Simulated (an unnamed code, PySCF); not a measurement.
# Data sheet of OSi (SMILES O=[Si])

**Molecular properties.** Dipole moment: 3.33 D (CAM-B3LYP/def2-TZVPD, PySCF) [1]. Dipole moment: 2.90 D (PBE/def2-TZVPD, PySCF) [1]. Highest occupied level: -10.24 eV (CAM-B3LYP/def2-TZVPD, PySCF) [1]. Highest occupied level: -7.47 eV (PBE/def2-TZVPD, PySCF) [1]. Mean static polarisability: 29.4 bohr³ (CAM-B3LYP/def2-TZVPD, PySCF) [1]. Mean static polarisability: 30.8 bohr³ (PBE/def2-TZVPD, PySCF) [1]. Orbital gap: 9.26 eV (CAM-B3LYP/def2-TZVPD, PySCF) [1]. Orbital gap: 4.60 eV (PBE/def2-TZVPD, PySCF) [1]. Atomisation energy De: 191.8 kcal/mol (CCSD(T)/CBS(cc-pV(Q+d)Z,cc-pV(5+d)Z), the unnamed code) [2]. Vertical electron affinity (to the doublet; negative means unbound): 0.037 eV (CCSD(T)/CBS(aug-cc-pV(T+d)Z,aug-cc-pV(Q+d)Z), the unnamed code) [2].

[1] gas phase, geometry B3LYP-D3(BJ)/def2-TZVPD. [2] geometry B3LYP-D3(BJ)/def2-TZVP (unnamed code). Frozen core, no spin-orbit coupling.

Read each number with its level of theory.
